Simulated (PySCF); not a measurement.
Screening by computed properties: pick the candidate that meets the target.

All species are isolated and taken at one optimised geometry, non-relativistic unless stated; the electronic structure was computed with PySCF and density fitting.

Dipoles, sizes and rotational constants follow the conformer. The torsions of the flexible species, by atom-mapped SMILES:
- `[CH2:1]=[C:2]([C:3](=[O:4])[OH:5])[C:6](=[O:7])[O:8][CH3:9]`: C1–C2–C3–O4 -27°, C1–C2–C6–O7 -29°, C2–C6–O8–C9 -179°, H–O5–C3–C2 180°

(1) Wanted: lowest triplet excitation (Tamm–Dancoff) between 4 eV and 6.7 eV (TDA PBE0/def2-SVPD) and HOMO energy below -7.4 eV (PBE0/def2-SVPD), at GFN2-xTB geometries. Which candidate meets both?
A. `C([SiH3])F`
B. `C[n+]1csc(F)c1F`
C. `C=C(C(=O)O)C(=O)OC`
D. `CC#Cc1ccc(C#N)s1`
E. `C1CSCS1`
F. `C(CF)#N`

(2) Wanted: electronic spatial extent ⟨r²⟩ about the centre of nuclear charge between 400 bohr² and 2000 bohr² (PBE0/def2-SVPD) and lowest singlet excitation above 4.9 eV (TDDFT PBE0/def2-SVPD), at GFN2-xTB geometries. Which candidate meets both?
A. `C(CF)#N`
B. `CC#Cc1ccc(C#N)s1`
C. `C1CSCS1`
D. `C=C(C(=O)O)C(=O)OC`
E. `C([SiH3])F`
F. `C[n+]1csc(F)c1F`

(3) Wanted: smallest rotational constant between 1 GHz and 4.5 GHz (GFN2-xTB) and static isotropic polarisability above 36 au (PBE0/def2-SVPD), at GFN2-xTB geometries. Which candidate meets both?
A. `C(F)[SiH3]`
B. `CC#CC1=CC=C(C#N)S1`
C. `N#CCF`
D. `C1CSCS1`

Results:

(1) F. Computed values:
```
           species  lowest triplet excitation (Tamm–Dancoff)  HOMO energy
  CC#Cc1ccc(C#N)s1                                   2.70 eV     -6.86 eV
   C[n+]1csc(F)c1F                                   3.39 eV    -12.84 eV
C=C(C(=O)O)C(=O)OC                                   3.56 eV     -7.99 eV
           C1CSCS1                                   4.43 eV     -6.53 eV
           C(CF)#N                                   6.21 eV    -10.03 eV
        C([SiH3])F                                   7.17 eV     -8.68 eV
```

(2) F. Computed values:
```csv
species,electronic spatial extent ⟨r²⟩ about the centre of nuclear charge,lowest singlet excitation
C(CF)#N,267 bohr²,7.21 eV
C([SiH3])F,296 bohr²,7.74 eV
C1CSCS1,603 bohr²,4.85 eV
C[n+]1csc(F)c1F,996 bohr²,5.00 eV
C=C(C(=O)O)C(=O)OC,1208 bohr²,4.52 eV
CC#Cc1ccc(C#N)s1,2211 bohr²,4.24 eV
```

(3) D. Computed values:
```csv
species,smallest rotational constant,static isotropic polarisability
CC#CC1=CC=C(C#N)S1,0.477 GHz,129.3 au
C1CSCS1,2.104 GHz,74.0 au
N#CCF,4.414 GHz,29.2 au
C(F)[SiH3],4.571 GHz,42.5 au
```

Run times: 6 timed runs behind this (TDDFT PBE0/def2-SVPD; inputs of 6 to 15 atoms) needed 3 to 69 s of wall time each (median 21 s), on one thread of Arm Neoverse V2 (where recorded). Some hosts were shared with other jobs, which can slow a run.
